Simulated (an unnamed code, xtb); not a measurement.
## Ranking isomers of C2H5FO3

5 gas-phase structures of C2H5FO3, found in a search over its isomers (lower ones may exist). Each was relaxed with GFN2-xTB; where two conformers were screened, the lower at r2SCAN-D4/def2-SVP is listed:

A. `OC(O)OCF`, a singlet
B. `OC(O)[C@H](O)F`, a singlet
C. `OC(O)(O)CF`, a singlet
D. `OCO[C@H](O)F`, a singlet
E. `OCC(O)(O)F`, a singlet

Make a reasoned guess at their ranking by r2SCAN-D4/def2-SVP single-point energy.

Calculated order at r2SCAN-D4/def2-SVP: E (0.0), C (7.6), B (7.8), D (10.5), A (11.2) kcal/mol. Less than 1 kcal/mol parts C and B; D and A, so the order within those pairs means little.

Energies above the lowest of each column, in kcal/mol; the last columns are at PBE0-D3(BJ)/def2-SVP geometries and were run for some of them only (a dash: not run or not comparable):

| structure | GFN2-xTB | HF/STO-3G | r2SCAN-D4/def2-SVP | PBE0-D3(BJ)/def2-SVP |
| --- | --- | --- | --- | --- |
| E | 0.0 | 3.3 | 0.0 | 0.0 |
| C | 2.1 | 3.3 | 7.6 | 5.9 |
| B | 7.0 | 7.3 | 7.8 | 7.1 |
| D | 2.0 | 0.6 | 10.5 | – |
| A | 2.7 | 0.0 | 11.2 | – |

PBE0-D3(BJ)/def2-SVP puts E lowest of those it was run on; HF/STO-3G picks A. Some further structures that were screened fall inside this span and aren't listed. Flexible structures stand in one conformer each, not always the lowest. Frequencies (PBE0-D3(BJ)/def2-SVP) were run for E alone.

Over these structures GFN2-xTB departs from r2SCAN-D4/def2-SVP by 3.4 kcal/mol on average once a common shift is removed. The r2SCAN-D4/def2-SVP energy: about 3.3 s on a shared host (unnamed code).

Hardware for the timed runs behind this: 2 threads of Intel Xeon at 2.5 GHz (Skylake/Cascade Lake). The machines were shared, and the unnamed code was a development build.
